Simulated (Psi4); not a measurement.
# C2HF (fluoroacetylene) at B3LYP/def2-TZVP (Cholesky decomposition, cholesky tolerance 0.001, sweep point 6)

What is the vertical ionisation energy of C2HF (fluoroacetylene) at B3LYP/def2-TZVP (Cholesky decomposition, cholesky tolerance 0.001, sweep point 6)? 

The calculation is run with Psi4 1.11.

2 further runs of the same task are left out: 2 set aside as unsound or not needed.

### 1 The structure to begin with

C2HF has 4 atoms, charge 0, and is taken as a singlet. SMILES: `C#CF`. Geometry: relaxed at PBE0-D4/def2-TZVP.

Bond lengths: C1–C2 1.192 Å, C2–F3 1.270 Å, C1–H4 1.063 Å. Angles: C1–C2–F3 180.0°, C2–C1–H4 180.0°.

### 2 The energy at B3LYP/def2-TZVP (Cholesky decomposition, cholesky tolerance 0.001, sweep point 6)

Contents of c2hf.in:

```
memory 1600 mb

molecule geom {
  C     -0.361030     0.453110    -0.290220
  C      0.303270    -0.380840     0.243810
  F      1.010600    -1.269010     0.812300
  H     -0.952830     1.196740    -0.765890
  symmetry c1
}

set puream true
set scf_type cd
set dft_radial_points 99
set dft_spherical_points 590
set cholesky_tolerance 0.001

energy_value, wavefunction = energy('b3lyp/def2-TZVP', return_wfn=True)
```

Started as:

```bash
psi4 -i c2hf.in -o c2hf.out -n 1
```

c2hf.out, cut to the lines that bear on the results:

```text
[...]
  Running in c1 symmetry.
[...]
  Nuclear repulsion =   55.832094169203366
[...]
  Multiplicity = 1
[...]
  Nalpha       = 11
  Nbeta        = 11
[...]
    Number of basis functions: 99
[...]
   @RKS iter   1:  -176.37733938874837   -2.15123e-01   7.28488e-03 DIIS/ADIIS
[...]
   @RKS iter   8:  -176.62185997793594   -4.83311e-09   2.55122e-07 DIIS
[...]
    Orbital Energies [Eh]
    ---------------------
    Doubly Occupied:
       1A    -24.769463     2A    -10.270903     3A    -10.186293
       4A     -1.312200     5A     -0.776195     6A     -0.646402
       7A     -0.537221     8A     -0.533314     9A     -0.533302
      10A     -0.296433    11A     -0.296420
[...]
  @RKS Final Energy:  -176.62185997793594
   => Energetics <=
    Nuclear Repulsion Energy =             55.8320941692033657
    One-Electron Energy =                -352.0313361997931452
    Two-Electron Energy =                 137.0594517985805965
    DFT Exchange-Correlation Energy =     -17.4820697459267329
    Empirical Dispersion Energy =           0.0000000000000000
    VV10 Nonlocal Energy =                  0.0000000000000000
    Total Energy =                       -176.6218599779359408
[...]
 Multipole Moments:
 ------------------------------------------------------------------------------------
     Multipole            Electronic (a.u.)      Nuclear  (a.u.)        Total (a.u.)
 ------------------------------------------------------------------------------------
 L = 1.  Multiply by 2.5417464519 to convert [e a0] to [Debye]
 Dipole X            :          1.7225742           -1.8442565           -0.1216823
 Dipole Y            :         -2.1624812            2.3160865            0.1536052
 Dipole Z            :          1.3839101           -1.4823992           -0.0984891
 Magnitude           :                                                    0.2193200
[...]
```

Run time: 11 s. Hardware: 1 thread of AMD EPYC 7R43 (Zen 3), shared host; peak memory 0.77 GiB.

### 3 The doublet cation

Contents of input.in:

```
memory 1.6 GB

molecule geom {
  1 2
  C     -0.361030     0.453110    -0.290220
  C      0.303270    -0.380840     0.243810
  F      1.010600    -1.269010     0.812300
  H     -0.952830     1.196740    -0.765890
  units angstrom
  symmetry c1
}

set reference uks
set puream true
set scf_type cd
set dft_radial_points 99
set dft_spherical_points 590
set cholesky_tolerance 0.001
set maxiter 100

energy_value = energy("b3lyp/def2-TZVP")
print_variables()
```

Started as:

```bash
psi4 -n 1 input.in input.out
```

input.out, cut to the lines that bear on the results:

```text
[...]
  Running in c1 symmetry.
[...]
  Nuclear repulsion =   55.832094169203366
[...]
  Multiplicity = 2
[...]
  Nalpha       = 11
  Nbeta        = 10
[...]
    Number of basis functions: 99
[...]
   @UKS iter   1:  -176.06047649209836    1.01740e-01   5.65143e-03 ADIIS/DIIS
[...]
   @UKS iter   9:  -176.20909155300546   -4.33618e-08   8.16561e-07 DIIS
[...]
   @S^2 Observed:                7.519417752E-01
[...]
    Orbital Energies [Eh]
    ---------------------
    Alpha Occupied:
       1A    -25.095369     2A    -10.651597     3A    -10.571069
       4A     -1.624190     5A     -1.160364     6A     -0.955214
       7A     -0.862526     8A     -0.852167     9A     -0.835841
      10A     -0.670360    11A     -0.637409
    Alpha Virtual:
      12A     -0.293846    13A     -0.268071    14A     -0.252656
      15A     -0.155919    16A     -0.088563    17A     -0.044143
      18A     -0.034351    19A     -0.002147    20A      0.054201
      21A      0.063108    22A      0.085805    23A      0.153599
      24A      0.250338    25A      0.250625    26A      0.304956
[...]
  @UKS Final Energy:  -176.20909155300546
   => Energetics <=
    Nuclear Repulsion Energy =             55.8320941692033657
    One-Electron Energy =                -344.6910942770003885
    Two-Electron Energy =                 129.8523654197580015
    DFT Exchange-Correlation Energy =     -17.2024568649664076
    Empirical Dispersion Energy =           0.0000000000000000
    VV10 Nonlocal Energy =                  0.0000000000000000
    Total Energy =                       -176.2090915530054644
[...]
 Multipole Moments:
 ------------------------------------------------------------------------------------
     Multipole            Electronic (a.u.)      Nuclear  (a.u.)        Total (a.u.)
 ------------------------------------------------------------------------------------
 L = 1.  Multiply by 2.5417464519 to convert [e a0] to [Debye]
 Dipole X            :          1.0169098           -1.8442565           -0.8273466
 Dipole Y            :         -1.2769788            2.3160865            1.0391076
 Dipole Z            :          0.8171995           -1.4823992           -0.6651996
 Magnitude           :                                                    1.4855092
[...]
```

Run time: 18 s. Hardware: 1 thread of AMD EPYC 7R43 (Zen 3), shared host; peak memory 0.77 GiB.

### 4 Results

Level: B3LYP/def2-TZVP (Cholesky decomposition, cholesky tolerance 0.001, sweep point 6).

```
                                          quantity          value
                        singlet C2HF: total energy  -176.62186 Eh
                       singlet C2HF: dipole moment         0.56 D
                         singlet C2HF: HOMO energy       -8.07 eV
                         singlet C2HF: LUMO energy        0.90 eV
                       singlet C2HF: HOMO–LUMO gap        8.96 eV
                      doublet cation: total energy  -176.20909 Eh
doublet cation: HOMO energy (highest over α and β)      -17.06 eV
 doublet cation: LUMO energy (lowest over α and β)      -14.43 eV
                              doublet cation: ⟨S²⟩          0.752
vertical ionisation energy (to the doublet cation)      11.232 eV
```

The vertical ionisation energy comes to 11.23 eV (259 kcal/mol). The negative HOMO energy of the first species, 8.07 eV, lies 3.17 eV below that difference.
